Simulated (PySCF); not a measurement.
# HO···CN: magnetic exchange, part 2 of 3

PySCF 2.14.0. Atoms count from 0. Earlier steps stand in the parts before.

### Step 4. Magnetic exchange: B3LYP/def2-TZVP

What the job is given:

```
{"job": {"kind": "bs", "xc": "B3LYP", "grid": 1, "basis": "def2-TZVP", "rks": true}, "charge": 0, "high_spin_multiplicity": 3, "spin_sites": [[[0, 1], 1], [[2, 3], 1]]}
O      0.240800     0.283900    -1.846000
H     -0.722500     0.283900    -1.846000
C      0.240800     0.283900     1.846000
N      0.240800    -0.851800     1.846000
```

Level: B3LYP/def2-TZVP high-spin, broken-symmetry and restricted single points, gas phase.

Log:

```text
high-spin state, multiplicity 3
final grid: 17952 points
cycle   1  E = -168.2698485938  dE =  3.138e-01  |g| = 5.971e-01  |ddm| = 1.135e+00
cycle   2  E = -163.1702524760  dE =  5.100e+00  |g| = 1.980e+00  |ddm| = 1.818e+00
cycle   3  E = -168.0594820569  dE = -4.889e+00  |g| = 6.928e-01  |ddm| = 1.809e+00
cycle   4  E = -168.4631986582  dE = -4.037e-01  |g| = 2.230e-01  |ddm| = 4.702e-01
cycle   5  E = -168.5058527585  dE = -4.265e-02  |g| = 1.431e-01  |ddm| = 2.800e-01
cycle   6  E = -168.5148113617  dE = -8.959e-03  |g| = 3.395e-02  |ddm| = 9.063e-02
cycle   7  E = -168.5154920321  dE = -6.807e-04  |g| = 1.140e-02  |ddm| = 2.552e-02
cycle   8  E = -168.5155823280  dE = -9.030e-05  |g| = 5.481e-03  |ddm| = 1.022e-02
cycle   9  E = -168.5156099286  dE = -2.760e-05  |g| = 2.607e-03  |ddm| = 6.346e-03
cycle  10  E = -168.5156204292  dE = -1.050e-05  |g| = 1.256e-03  |ddm| = 4.758e-03
[... 15 cycles left out ...]
cycle  26  E = -168.5154957036  dE =  9.139e-05  |g| = 5.570e-03  |ddm| = 6.959e-02
cycle  27  E = -168.5154975521  dE = -1.848e-06  |g| = 4.680e-03  |ddm| = 1.489e-03
cycle  28  E = -168.5154947868  dE =  2.765e-06  |g| = 3.693e-03  |ddm| = 5.360e-03
cycle  29  E = -168.5154933535  dE =  1.433e-06  |g| = 3.294e-03  |ddm| = 2.285e-03
cycle  30  E = -168.5152999161  dE =  1.934e-04  |g| = 1.472e-02  |ddm| = 1.321e-01
cycle  31  E = -168.5152985075  dE =  1.409e-06  |g| = 1.467e-02  |ddm| = 2.736e-03
cycle  32  E = -168.5153633519  dE = -6.484e-05  |g| = 8.961e-03  |ddm| = 2.250e-02
cycle  33  E = -168.5153225058  dE =  4.085e-05  |g| = 1.009e-02  |ddm| = 4.598e-02
cycle  34  E = -168.5154043778  dE = -8.187e-05  |g| = 7.501e-04  |ddm| = 6.190e-02
cycle  35  E = -168.5153744733  dE =  2.990e-05  |g| = 2.287e-03  |ddm| = 3.635e-02
SCF not converged, last energy = -168.5153744733
restart with level shift 0.3
final grid: 17952 points
cycle   1  E = -168.5153763622  dE = -1.889e-06  |g| = 7.373e-04  |ddm| = 1.069e-03
cycle   2  E = -168.5153768353  dE = -4.731e-07  |g| = 5.060e-04  |ddm| = 6.653e-04
cycle   3  E = -168.5153771704  dE = -3.352e-07  |g| = 3.066e-04  |ddm| = 4.260e-04
cycle   4  E = -168.5153775092  dE = -3.388e-07  |g| = 2.922e-04  |ddm| = 4.623e-04
cycle   5  E = -168.5153778099  dE = -3.006e-07  |g| = 2.842e-04  |ddm| = 4.060e-04
cycle   6  E = -168.5153782927  dE = -4.828e-07  |g| = 2.657e-04  |ddm| = 6.543e-04
cycle   7  E = -168.5153785876  dE = -2.950e-07  |g| = 2.796e-04  |ddm| = 3.992e-04
cycle   8  E = -168.5153788579  dE = -2.702e-07  |g| = 2.870e-04  |ddm| = 3.662e-04
cycle   9  E = -168.5153787743  dE =  8.355e-08  |g| = 3.987e-04  |ddm| = 1.350e-04
cycle  10  E = -168.5153787983  dE = -2.394e-08  |g| = 3.763e-04  |ddm| = 3.825e-05
...
cycle  60  E = -168.5153663547  dE =  4.717e-07  |g| = 7.461e-04  |ddm| = 9.222e-04
cycle  61  E = -168.5153590776  dE =  7.277e-06  |g| = 3.038e-03  |ddm| = 6.835e-03
cycle  62  E = -168.5153646011  dE = -5.524e-06  |g| = 1.404e-03  |ddm| = 5.054e-03
cycle  63  E = -168.5153645369  dE =  6.421e-08  |g| = 5.041e-04  |ddm| = 9.458e-04
cycle  64  E = -168.5153574643  dE =  7.073e-06  |g| = 2.965e-03  |ddm| = 6.781e-03
cycle  65  E = -168.5153545813  dE =  2.883e-06  |g| = 2.529e-03  |ddm| = 4.994e-03
cycle  66  E = -168.5153550585  dE = -4.772e-07  |g| = 1.199e-03  |ddm| = 1.843e-03
cycle  67  E = -168.5153548213  dE =  2.372e-07  |g| = 7.661e-04  |ddm| = 1.017e-03
cycle  68  E = -168.5153541429  dE =  6.784e-07  |g| = 7.813e-04  |ddm| = 1.127e-03
cycle  69  E = -168.5153490141  dE =  5.129e-06  |g| = 2.480e-03  |ddm| = 5.455e-03
cycle  70  E = -168.5153423381  dE =  6.676e-06  |g| = 3.471e-03  |ddm| = 7.506e-03
SCF not converged, last energy = -168.5153423381

broken-symmetry state, M_S = 0, start: spins of the second site flipped
final grid: 17952 points
cycle   1  E = -168.5152239997  dE = -3.651e-03  |g| = 1.446e-02  |ddm| = 6.622e-02
cycle   2  E = -168.5152333475  dE = -9.348e-06  |g| = 2.093e-02  |ddm| = 1.914e-02
cycle   3  E = -168.5153786902  dE = -1.453e-04  |g| = 1.126e-02  |ddm| = 1.420e-02
cycle   4  E = -168.5154559274  dE = -7.724e-05  |g| = 2.419e-03  |ddm| = 8.305e-03
cycle   5  E = -168.5154630290  dE = -7.102e-06  |g| = 1.445e-03  |ddm| = 2.622e-03
cycle   6  E = -168.5154698502  dE = -6.821e-06  |g| = 6.674e-04  |ddm| = 4.175e-03
cycle   7  E = -168.5154713107  dE = -1.461e-06  |g| = 4.836e-04  |ddm| = 1.692e-03
cycle   8  E = -168.5154725977  dE = -1.287e-06  |g| = 3.708e-04  |ddm| = 1.788e-03
cycle   9  E = -168.5154735814  dE = -9.837e-07  |g| = 3.676e-04  |ddm| = 1.432e-03
cycle  10  E = -168.5154740522  dE = -4.707e-07  |g| = 3.675e-04  |ddm| = 6.834e-04
[... 15 cycles left out ...]
cycle  26  E = -168.5154067072  dE = -1.254e-05  |g| = 6.567e-04  |ddm| = 2.915e-02
cycle  27  E = -168.5154041193  dE =  2.588e-06  |g| = 2.074e-04  |ddm| = 7.010e-03
cycle  28  E = -168.5154014168  dE =  2.702e-06  |g| = 1.933e-04  |ddm| = 7.232e-03
cycle  29  E = -168.5153899101  dE =  1.151e-05  |g| = 7.454e-04  |ddm| = 3.514e-02
cycle  30  E = -168.5153806328  dE =  9.277e-06  |g| = 1.336e-03  |ddm| = 3.834e-02
cycle  31  E = -168.5153771694  dE =  3.463e-06  |g| = 1.681e-03  |ddm| = 2.013e-02
cycle  32  E = -168.5153777688  dE = -5.994e-07  |g| = 5.877e-04  |ddm| = 2.923e-03
cycle  33  E = -168.5153746007  dE =  3.168e-06  |g| = 1.635e-03  |ddm| = 2.957e-02
cycle  34  E = -168.5153747281  dE = -1.274e-07  |g| = 1.371e-03  |ddm| = 4.974e-03
cycle  35  E = -168.5153748622  dE = -1.341e-07  |g| = 1.107e-03  |ddm| = 5.984e-03
SCF not converged, last energy = -168.5153748622
restart with level shift 0.3
final grid: 17952 points
cycle   1  E = -168.5148779136  dE = -3.304e-03  |g| = 2.066e-02  |ddm| = 4.562e-02
cycle   2  E = -168.5152633894  dE = -3.855e-04  |g| = 8.533e-03  |ddm| = 1.977e-02
cycle   3  E = -168.5153638005  dE = -1.004e-04  |g| = 7.754e-03  |ddm| = 1.180e-02
cycle   4  E = -168.5154162372  dE = -5.244e-05  |g| = 3.227e-03  |ddm| = 5.728e-03
cycle   5  E = -168.5154468986  dE = -3.066e-05  |g| = 2.006e-03  |ddm| = 5.581e-03
cycle   6  E = -168.5154582506  dE = -1.135e-05  |g| = 1.319e-03  |ddm| = 3.170e-03
cycle   7  E = -168.5154640001  dE = -5.750e-06  |g| = 8.306e-04  |ddm| = 2.370e-03
cycle   8  E = -168.5154669555  dE = -2.955e-06  |g| = 5.245e-04  |ddm| = 1.897e-03
cycle   9  E = -168.5154683234  dE = -1.368e-06  |g| = 3.870e-04  |ddm| = 1.280e-03
cycle  10  E = -168.5154691769  dE = -8.535e-07  |g| = 3.243e-04  |ddm| = 1.001e-03
...
cycle  60  E = -168.5154454306  dE =  1.890e-06  |g| = 2.561e-03  |ddm| = 5.019e-03
cycle  61  E = -168.5154489488  dE = -3.518e-06  |g| = 5.231e-04  |ddm| = 2.620e-03
cycle  62  E = -168.5154427223  dE =  6.226e-06  |g| = 2.837e-03  |ddm| = 6.643e-03
cycle  63  E = -168.5154347707  dE =  7.952e-06  |g| = 4.027e-03  |ddm| = 8.829e-03
cycle  64  E = -168.5154311058  dE =  3.665e-06  |g| = 3.662e-03  |ddm| = 7.595e-03
cycle  65  E = -168.5154292908  dE =  1.815e-06  |g| = 3.001e-03  |ddm| = 5.925e-03
cycle  66  E = -168.5154332370  dE = -3.946e-06  |g| = 3.938e-04  |ddm| = 2.190e-03
cycle  67  E = -168.5154312779  dE =  1.959e-06  |g| = 1.341e-03  |ddm| = 2.830e-03
cycle  68  E = -168.5154242867  dE =  6.991e-06  |g| = 3.386e-03  |ddm| = 7.666e-03
cycle  69  E = -168.5154131915  dE =  1.110e-05  |g| = 5.218e-03  |ddm| = 1.172e-02
cycle  70  E = -168.5154108167  dE =  2.375e-06  |g| = 4.428e-03  |ddm| = 9.080e-03
SCF not converged, last energy = -168.5154108167

<S^2> high spin = 2.0101, broken symmetry = 1.0090
E(HS) - E(BS) = 15.03 cm-1
J_noodleman = -15.03 cm-1
J_unprojected = -7.51 cm-1
J_yamaguchi = -15.01 cm-1

restricted closed-shell singlet
final grid: 17952 points
cycle   1  E = -167.7582145720  dE =  6.433e-01  |g| = 1.355e+00  |ddm| = 1.174e+00
cycle   2  E = -154.5847202676  dE =  1.317e+01  |g| = 4.086e+00  |ddm| = 3.132e+00
cycle   3  E = -168.2143757575  dE = -1.363e+01  |g| = 9.654e-01  |ddm| = 2.852e+00
cycle   4  E = -168.2896661906  dE = -7.529e-02  |g| = 8.073e-01  |ddm| = 7.040e-01
cycle   5  E = -168.1995831870  dE =  9.008e-02  |g| = 7.151e-01  |ddm| = 6.473e-01
cycle   6  E = -168.1531060297  dE =  4.648e-02  |g| = 7.541e-01  |ddm| = 8.720e-02
cycle   7  E = -168.1346513337  dE =  1.845e-02  |g| = 7.593e-01  |ddm| = 4.393e-02
cycle   8  E = -168.4207821479  dE = -2.861e-01  |g| = 2.414e-01  |ddm| = 7.929e-01
cycle   9  E = -168.4121846473  dE =  8.598e-03  |g| = 2.585e-01  |ddm| = 2.752e-01
cycle  10  E = -168.4295489137  dE = -1.736e-02  |g| = 1.188e-01  |ddm| = 2.491e-01
cycle  11  E = -168.4311429801  dE = -1.594e-03  |g| = 9.547e-02  |ddm| = 1.402e-01
cycle  12  E = -168.4336290295  dE = -2.486e-03  |g| = 3.563e-02  |ddm| = 3.882e-02
cycle  13  E = -168.4340287974  dE = -3.998e-04  |g| = 2.117e-03  |ddm| = 2.462e-02
cycle  14  E = -168.4340308124  dE = -2.015e-06  |g| = 7.931e-04  |ddm| = 3.185e-03
cycle  15  E = -168.4340311387  dE = -3.263e-07  |g| = 6.281e-04  |ddm| = 1.757e-03
cycle  16  E = -168.4340315158  dE = -3.771e-07  |g| = 2.163e-04  |ddm| = 2.039e-03
cycle  17  E = -168.4340319746  dE = -4.588e-07  |g| = 2.584e-04  |ddm| = 4.280e-03
cycle  18  E = -168.4340324699  dE = -4.953e-07  |g| = 5.508e-04  |ddm| = 1.019e-02
cycle  19  E = -168.4340325839  dE = -1.140e-07  |g| = 9.751e-05  |ddm| = 1.824e-03
cycle  20  E = -168.4340325876  dE = -3.686e-09  |g| = 2.076e-05  |ddm| = 4.773e-04
converged SCF energy = -168.4340325876
```

Run time: 43 s. Hardware: 1 thread of Arm Neoverse N1, shared host; peak memory 0.27 GiB.

Diagnosis: the SCF of the high-spin and the broken-symmetry state did not converge, so J is no result here.

### Step 5. Magnetic exchange: CASSCF and SC-NEVPT2/def2-TZVP (4,4)

What the job is given:

```
{"job": {"kind": "cas", "basis": "def2-TZVP", "active": "natural", "max": 4, "thr": 0.008, "zfs": false}, "charge": 0, "high_spin_multiplicity": 3, "spin_sites": [[[0, 1], 1], [[2, 3], 1]]}
O      0.240800     0.283900    -1.846000
H     -0.722500     0.283900    -1.846000
C      0.240800     0.283900     1.846000
N      0.240800    -0.851800     1.846000
```

Method: CASSCF and SC-NEVPT2/def2-TZVP spin states, gas phase.

Log:

```text
start orbitals: natural orbitals of the high-spin HF determinant (not converged)
active space: 4 electrons in 4 orbitals, 9 closed; orbitals optimised for multiplicities 3 1
macro   0  E = -167.6574456944  dE =  0.000e+00  |g| = 1.028e-01
macro   1  E = -167.6629237043  dE = -5.478e-03  |g| = 9.214e-02
macro   2  E = -167.6634812353  dE = -5.575e-04  |g| = 2.213e-01
macro   3  E = -167.6698624741  dE = -6.381e-03  |g| = 7.211e-02
macro   4  E = -167.6715883693  dE = -1.726e-03  |g| = 5.587e-02
macro   5  E = -167.6721435297  dE = -5.552e-04  |g| = 1.433e-01
macro   6  E = -167.6727559223  dE = -6.124e-04  |g| = 1.561e-01
macro   7  E = -167.6732810977  dE = -5.252e-04  |g| = 4.252e-02
macro   8  E = -167.6735211286  dE = -2.400e-04  |g| = 5.509e-02
macro   9  E = -167.6734825502  step rejected
macro  10  E = -167.6736303272  dE = -1.092e-04  |g| = 2.256e-02
macro  11  E = -167.6737904318  dE = -1.601e-04  |g| = 1.980e-02
...
macro  71  E = -167.6750896416  dE = -1.386e-05  |g| = 3.875e-03
macro  72  E = -167.6751132215  dE = -2.358e-05  |g| = 7.650e-03
macro  73  E = -167.6751534399  dE = -4.022e-05  |g| = 1.286e-02
macro  74  E = -167.6751828927  dE = -2.945e-05  |g| = 5.544e-03
macro  75  E = -167.6752083192  dE = -2.543e-05  |g| = 4.914e-03
macro  76  E = -167.6752150780  dE = -6.759e-06  |g| = 3.909e-03
macro  77  E = -167.6752246732  dE = -9.595e-06  |g| = 2.999e-03
macro  78  E = -167.6752292059  dE = -4.533e-06  |g| = 2.878e-03
macro  79  E = -167.6752326083  dE = -3.402e-06  |g| = 2.047e-03
macro  80  E = -167.6752349622  dE = -2.354e-06  |g| = 1.693e-03
CASSCF not converged, mean energy = -167.6752349622
2S+1 = 3  root 0  E(CAS) = -167.67521052  occupations 1.923 1.000 1.000 0.077
2S+1 = 1  root 0  E(CAS) = -167.67525941  occupations 1.923 1.022 0.978 0.077
```

Wall time 3.6 s (1 thread of Arm Neoverse N1, shared host); peak memory 0.27 GiB.

**What went wrong.** The run did not converge. Numbers printed on the way are no properties of the molecule.

(Part 2 of 3 ends here.)
